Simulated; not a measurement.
Chalcopyrite AgAlS₂ was calculated with RPBE (PAW).

Settings: plane-wave cutoff 520 eV, 8×8×8 k mesh, Fermi–Dirac smearing 0.01 eV, no spin polarisation, scalar-relativistic PAW data made under PBE.

Shape and atoms are relaxed at each volume.

Pressure at four volumes; x = ln(V/22.513 Å³). One pressure is withheld.

```tsv
V (Å³/atom)	x	P (GPa)
21.612	-0.0408	2.47
22.513	0.0000	0.01
22.963	0.0198	-1.02
23.413	0.0392	?
```

Pass a parabola P(x) through the three rows shown, estimate the bulk modulus and its pressure derivative near zero pressure, and predict the withheld pressure.

Slopes between the rows: (0.01 − (2.47))/(0.0000 − (-0.0408)) = -60.29 and (-1.02 − (0.01))/(0.0198 − (0.0000)) = -52.02 GPa. Their difference over the span 0.0606 is c = 8.27/0.0606 = 136.5 GPa, so P(x) = 2.47 + (-60.29)(x − (-0.0408)) + 136.5 (x − (-0.0408))(x − (0.0000)). At the middle row B = −dP/dx = −[-60.29 + 136.5 × 0.0408] = 54.7 GPa, and B′ = dB/dP = 2c/B = 5.0. At x = 0.0392 the parabola gives -1.93 GPa; the run gives -1.94 GPa. The Birch–Murnaghan fit to the energies at all volumes has B0 = 54.5 GPa and B′ = 4.9.

Note: the volume lies 8 % above that of the published cell; the bulk modulus comes from volumes at which shape and atoms were relaxed.

The program is an electronic-structure code.
